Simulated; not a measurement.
**One shape, several levels: LiF (SMILES [Li][F])**

Wanted: a comparison of 6 runs (revPBE/STO-3G, wB97M-V/STO-3G, UMP2/STO-3G, CCSDT/STO-3G, CCSD(T)/STO-3G, FCI/STO-3G) of LiF. 

Program for the calculation: unnamed code.

36 further runs of the same task are left out: 2 that didn't finish, 34 set aside as unsound or not needed.

## (1) The molecule

The species is LiF (2 atoms), meant as a singlet with charge 0. SMILES: `[Li][F]`. The F2–Li1 distance was set to 2.339 Å, away from the relaxed value.

Bond lengths: Li1–F2 2.339 Å.

## (2) A single-point energy at revPBE/STO-3G (run 1)

The input, run.yaml:

```yaml
crystal:
  periodic: [false, false, false]
  atoms:
    - symbol: Li
      position_ang: [-1.328855, 0.436738, -0.689897]
    - symbol: F
      position_ang: [0.664430, -0.218370, 0.344950]
basis:
  gaussian: {orbitals: STO-3G}
accuracy: high
hamiltonian: {xc: {name: revPBE}}
```

Command:

```console
$ dft run run.yaml --threads 1 --pin off --max-ram 3480MiB --events-out events.jsonl --progress --plain --runs-dir runs
```

The program printed:

```text
Warning: RAYON_NUM_THREADS=1 ignored (pool sized by the plan → 1); use --threads N
Functional definition: revPBE
  name "revPBE"
  parameter kappa = 1.245
  parameter beta = 0.06672455060314922
  exchange = pbe_x(kappa = kappa, mu = beta*pi^2/3)
  correlation = pbe_c(beta = beta)
148 factors; integrals over basis functions are off by at most 2.2e-7 eV
mean field evaluation 1: about -2874.6786 eV, gradient 1.7e1 eV
mean field evaluation 2: about -2596.4671 eV, gradient 1.3e2 eV
mean field evaluation 4: about -2874.7354 eV, gradient 1.7e1 eV
mean field evaluation 8: about -2875.5900 eV, gradient 1.3e1 eV
mean field evaluation 16: about -2876.4733 eV, gradient 2.1e-8 eV
mean field -2876.47330258 eV, -105.7084441262 hartree, gradient 5.8e-8 eV, S^2 0.000000; 0 other end points of the search recorded, 0 dependent functions left out
reference -2876.47330615 eV, -105.7084442574 hartree; 6, 6 occupied and 4, 4 virtual orbitals, 148 factors
Total energy: -2876.47330615 eV, -105.7084442574 hartree
```

Wall time 0.5 s (1 thread of Arm Neoverse V1, shared host).

## (3) A single-point energy at wB97M-V/STO-3G (run 2)

The input, job.yaml:

```yaml
crystal:
  periodic: [false, false, false]
  atoms:
    - {symbol: Li, position_ang: [-1.328855, 0.436738, -0.689897]}
    - {symbol: F, position_ang: [0.664430, -0.218370, 0.344950]}
basis:
  gaussian: {orbitals: STO-3G}
hamiltonian: {xc: {name: wB97M-V}}
accuracy: high
magnetization: {spin_polarized: false, initial_magnetization: 0}
```

Command:

```console
$ dft run job.yaml --threads 1 --pin off --max-ram 3480MiB --events-out events.jsonl --progress --plain --runs-dir runs
```

The program printed (excerpt; [...] marks lines left out):

```text
Warning: RAYON_NUM_THREADS=1 ignored (pool sized by the plan → 1); use --threads N
Functional definition: wB97M-V
  name "wB97M-V"
[...]
  gx(w, u) = 1 - cx + cx01*u + cx10*w
  gss(w, u) = css00 + css04*u^4 + css10*w + css20*w^2 + css43*w^4*u^3
  gos(w, u) = cos00 + cos10*w + (cos20 + cos21*u)*w^2 + (cos60 + cos61*u)*w^6
[...]
      + integral(e_c_pw_mod_opposite_spin*gos(b97_w_opposite, b97_u_opposite)) + vv10(b, c)
148 factors; integrals over basis functions are off by at most 2.2e-7 eV
105 factors; integrals over basis functions are off by at most 7.1e-10 eV
[...]
mean field -2876.42354130 eV, -105.7066154330 hartree, gradient 8.8e-8 eV, S^2 0.000000; 0 other end points of the search recorded, 0 dependent functions left out
reference -2876.42354516 eV, -105.7066155747 hartree; 6, 6 occupied and 4, 4 virtual orbitals, 148 factors
Total energy: -2876.42354516 eV, -105.7066155747 hartree
```

Run time: 8.1 s. Hardware: 1 thread of Arm Neoverse V1, shared host; peak memory 0.2 GiB.

Runs 3 to 5 aren't shown in full; the table further down has their settings and results.

## (4) A single-point energy at FCI/STO-3G (run 6)

The input, molecule.yaml:

```yaml
crystal:
  periodic: [false, false, false]
  atoms:
    - symbol: Li
      position_ang: [-1.328855, 0.436738, -0.689897]
    - symbol: F
      position_ang: [0.664430, -0.218370, 0.344950]
basis:
  gaussian: {orbitals: STO-3G}
accuracy: high
correlation: {method: fci, frozen_orbitals: {F: 1, Li: 0}}
```

Command:

```console
$ dft run molecule.yaml --threads 1 --pin off --max-ram 3480MiB --events-out events.jsonl --progress --plain --runs-dir runs
```

The program printed (excerpt; [...] marks lines left out):

```text
Warning: RAYON_NUM_THREADS=1 ignored (pool sized by the plan → 1); use --threads N
Functional definition: HF
  name "HF"
[...]
148 factors; integrals over basis functions are off by at most 2.2e-7 eV
[...]
mean field -2863.86907076 eV, -105.2452471501 hartree, gradient 8.3e-9 eV, S^2 0.000000; 0 other end points of the search recorded, 0 dependent functions left out; unrestricted orbitals would lower it
[...]
unrestricted determinant -2865.90699786 eV, -105.3201395899 hartree, S^2 1.0009
1 core orbitals not correlated: weight in the atoms' cores, before any rotation towards them, 1.000 or more for the frozen orbitals, at most 0.000 for the correlated occupied ones
reference -2863.86907076 eV, -105.2452471501 hartree; 5, 5 occupied and 4, 4 virtual orbitals, 148 factors
state -2866.52223034 eV, -105.3427489663 hartree
Total energy: -2866.52223034 eV, -105.3427489663 hartree
```

It took 0.56 s on 1 thread of Arm Neoverse V1, shared host.

## (5) All runs side by side

```
run           level  frozen core orbitals  energy (Eh)  wall time
  1   revPBE/STO-3G                     –  -105.708444      0.5 s
  2  wB97M-V/STO-3G                     –  -105.706616      8.1 s
  3     UMP2/STO-3G                     1  -105.322210      0.2 s
  4    CCSDT/STO-3G                     1  -105.340255     0.24 s
  5  CCSD(T)/STO-3G                     1  -105.339023     0.14 s
  6      FCI/STO-3G                     1  -105.342749     0.56 s
```

## (6) Summary of results

| quantity | value |
| --- | --- |
| run 6: total energy | -105.34275 Eh |
| run 6: correlation energy (1 core orbital frozen) | -97.5 mEh |

Against full CI in this basis: UMP2 +20.5 mEh; CCSDT +2.5 mEh; CCSD(T) +3.7 mEh. Totals of different functionals can't be ranked against each other. In run 5 the T1 diagnostic is large, so a single reference may not serve. In runs 4, 5 the log says that unrestricted orbitals would lower the reference, so the values rest on an unstable closed-shell determinant (other closed-shell runs at this shape may share the fault). In runs 1, 2, 3, 4, 5, 6 the basis is minimal, so the values are rough. Spin contamination of the reference: run 3 ⟨S²⟩ = 1.00. Where it is this large, the reference is a mixture of spin states, and values that rest on it are in doubt. All runs together took 9.8 s, the longest 8.1 s.
